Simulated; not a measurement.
Born–Oppenheimer molecular dynamics of BClH5N (8 atoms, charge 0, multiplicity 1). It starts from a rough guess of a transition structure, not a stationary point.

Computed with UKS B3LYP-D4/def2-mTZVP.

```yaml
ensemble: NVE (velocity Verlet)
time_step: 0.5 fs
steps_asked: 150
starting_velocities_drawn_for: 100 K
seed: 753768
```

Frames 0.5 fs apart, positions in Å, forces in eV/Å.

Velocities at 35 fs (Å/ps):

```
B 0.09 -5.84 -4.83
Cl -1.80 0.13 -3.80
H 12.81 -6.98 -10.18
H 5.28 9.23 1.22
H -69.74 -45.08 40.46
N 7.85 5.61 9.46
H -27.66 21.27 14.90
H 32.40 1.72 7.41
```

```xyz
8
Properties=species:S:1:pos:R:3:forces:R:3 time_fs=35 energy_less_start_eV=-0.723 T=1030
B -0.339 -0.402 -0.483 -0.52 -1.96 2.81
Cl 0.005 0.211 -2.022 1.03 1.86 -3.41
H -1.473 -0.283 -0.202 -0.67 0.14 0.40
H -0.007 -1.563 -0.420 0.23 0.15 0.46
H 1.501 0.850 0.585 -3.46 -1.89 0.21
N 0.423 0.407 0.764 3.87 1.61 0.30
H 0.555 -0.265 1.566 -0.47 1.16 -0.83
H -0.063 1.281 1.054 0.00 -1.06 0.06
8
Properties=species:S:1:pos:R:3:forces:R:3 time_fs=35.5 energy_less_start_eV=-0.924 T=1284
B -0.339 -0.405 -0.485 -0.44 -1.80 2.79
Cl 0.004 0.211 -2.025 1.04 1.85 -3.38
H -1.467 -0.286 -0.206 -0.80 0.15 0.44
H -0.004 -1.558 -0.419 0.27 0.02 0.46
H 1.462 0.825 0.606 -2.64 -1.60 0.00
N 0.427 0.410 0.769 3.26 1.21 0.29
H 0.540 -0.253 1.573 -0.42 0.96 -0.70
H -0.047 1.281 1.058 -0.27 -0.79 0.09
8
Properties=species:S:1:pos:R:3:forces:R:3 time_fs=36 energy_less_start_eV=-1.083 T=1482
B -0.339 -0.409 -0.487 -0.38 -1.62 2.75
Cl 0.003 0.211 -2.027 1.04 1.83 -3.32
H -1.464 -0.289 -0.210 -0.88 0.15 0.47
H -0.001 -1.554 -0.416 0.31 -0.11 0.46
H 1.416 0.796 0.626 -1.22 -1.10 -0.31
N 0.432 0.413 0.773 2.07 0.61 0.30
H 0.525 -0.239 1.577 -0.38 0.69 -0.49
H -0.032 1.278 1.062 -0.56 -0.44 0.14
8
Properties=species:S:1:pos:R:3:forces:R:3 time_fs=36.5 energy_less_start_eV=-1.126 T=1530
B -0.339 -0.413 -0.487 -0.36 -1.42 2.68
Cl 0.003 0.212 -2.029 1.03 1.78 -3.22
H -1.462 -0.292 -0.212 -0.92 0.15 0.49
H 0.004 -1.549 -0.413 0.34 -0.23 0.46
H 1.368 0.765 0.646 1.07 -0.29 -0.73
N 0.437 0.417 0.778 0.01 -0.28 0.36
H 0.509 -0.223 1.581 -0.34 0.35 -0.22
H -0.018 1.275 1.067 -0.84 -0.06 0.18
8
Properties=species:S:1:pos:R:3:forces:R:3 time_fs=37 energy_less_start_eV=-0.988 T=1351
B -0.339 -0.417 -0.488 -0.38 -1.21 2.61
Cl 0.002 0.212 -2.032 1.01 1.73 -3.10
H -1.463 -0.294 -0.214 -0.89 0.14 0.49
H 0.009 -1.545 -0.409 0.38 -0.35 0.45
H 1.323 0.733 0.664 4.34 0.81 -1.25
N 0.442 0.420 0.783 -3.07 -1.42 0.50
H 0.492 -0.206 1.584 -0.31 -0.01 0.10
H -0.005 1.271 1.071 -1.07 0.32 0.20
8
Properties=species:S:1:pos:R:3:forces:R:3 time_fs=37.5 energy_less_start_eV=-0.695 T=989
B -0.340 -0.421 -0.487 -0.43 -1.00 2.52
Cl 0.001 0.213 -2.035 0.98 1.66 -2.95
H -1.465 -0.296 -0.214 -0.82 0.12 0.48
H 0.015 -1.542 -0.403 0.40 -0.45 0.44
H 1.287 0.703 0.679 8.07 1.97 -1.78
N 0.447 0.423 0.788 -6.70 -2.57 0.68
H 0.474 -0.190 1.588 -0.29 -0.38 0.42
H 0.004 1.269 1.077 -1.21 0.66 0.19
8
Properties=species:S:1:pos:R:3:forces:R:3 time_fs=38 energy_less_start_eV=-0.450 T=694
B -0.340 -0.426 -0.486 -0.51 -0.80 2.42
Cl 0.001 0.214 -2.038 0.94 1.58 -2.77
H -1.470 -0.298 -0.213 -0.69 0.09 0.45
H 0.022 -1.540 -0.397 0.41 -0.53 0.43
H 1.271 0.678 0.689 10.73 2.66 -2.10
N 0.451 0.425 0.793 -9.37 -3.19 0.72
H 0.455 -0.174 1.592 -0.27 -0.72 0.72
H 0.011 1.268 1.082 -1.25 0.91 0.14
8
Properties=species:S:1:pos:R:3:forces:R:3 time_fs=38.5 energy_less_start_eV=-0.495 T=751
B -0.341 -0.431 -0.485 -0.60 -0.61 2.33
Cl 0.000 0.214 -2.041 0.90 1.48 -2.58
H -1.476 -0.299 -0.211 -0.54 0.06 0.41
H 0.030 -1.539 -0.389 0.41 -0.57 0.40
H 1.281 0.659 0.695 10.58 2.45 -2.01
N 0.453 0.427 0.799 -9.36 -2.89 0.46
H 0.436 -0.160 1.598 -0.24 -0.97 0.95
H 0.015 1.269 1.088 -1.16 1.05 0.04
8
Properties=species:S:1:pos:R:3:forces:R:3 time_fs=39 energy_less_start_eV=-0.812 T=1138
B -0.341 -0.436 -0.483 -0.70 -0.45 2.24
Cl 0.000 0.215 -2.045 0.85 1.38 -2.37
H -1.484 -0.300 -0.207 -0.36 0.02 0.37
H 0.038 -1.539 -0.380 0.39 -0.57 0.38
H 1.316 0.646 0.696 7.68 1.58 -1.53
N 0.453 0.429 0.804 -6.72 -1.92 -0.05
H 0.416 -0.148 1.606 -0.18 -1.12 1.06
H 0.016 1.272 1.094 -0.97 1.08 -0.09
8
Properties=species:S:1:pos:R:3:forces:R:3 time_fs=39.5 energy_less_start_eV=-1.147 T=1556
B -0.342 -0.441 -0.481 -0.77 -0.32 2.15
Cl -0.001 0.216 -2.048 0.80 1.27 -2.15
H -1.493 -0.302 -0.203 -0.17 -0.02 0.32
H 0.048 -1.541 -0.371 0.35 -0.54 0.34
H 1.369 0.637 0.693 3.80 0.66 -0.90
N 0.452 0.430 0.809 -3.21 -0.90 -0.53
H 0.396 -0.139 1.617 -0.10 -1.14 1.01
H 0.015 1.278 1.100 -0.71 0.98 -0.24
8
Properties=species:S:1:pos:R:3:forces:R:3 time_fs=40 energy_less_start_eV=-1.314 T=1773
B -0.343 -0.447 -0.478 -0.83 -0.22 2.06
Cl -0.001 0.217 -2.052 0.75 1.16 -1.92
H -1.502 -0.303 -0.199 0.02 -0.06 0.26
H 0.059 -1.544 -0.361 0.30 -0.46 0.30
H 1.432 0.629 0.688 0.46 0.01 -0.32
N 0.450 0.431 0.815 -0.32 -0.18 -0.79
H 0.376 -0.132 1.631 0.02 -1.02 0.82
H 0.012 1.287 1.106 -0.40 0.78 -0.40
8
Properties=species:S:1:pos:R:3:forces:R:3 time_fs=40.5 energy_less_start_eV=-1.296 T=1756
B -0.344 -0.452 -0.474 -0.84 -0.14 1.96
Cl -0.001 0.219 -2.056 0.69 1.04 -1.68
H -1.510 -0.304 -0.193 0.19 -0.09 0.21
H 0.070 -1.549 -0.350 0.24 -0.36 0.25
H 1.495 0.621 0.683 -1.88 -0.33 0.12
N 0.449 0.432 0.820 1.54 0.20 -0.80
H 0.355 -0.128 1.646 0.16 -0.81 0.50
H 0.008 1.297 1.110 -0.08 0.51 -0.56
```

Of the whole run (75 fs, mean temperature of the second half 1029 K): The conserved energy stayed within 2.6 meV per atom of its start (net change 0.17 meV per atom), so the integration is sound. The kinetic energy rose, since the run started high on the potential surface and went downhill. A run of 0.075 ps of so small a system gives no equilibrium averages. The orbitals were unrestricted but ended closed-shell.

The run took 7.8 min on 2 threads of Arm Neoverse N1 (shared host), peak memory 0.17 GiB.
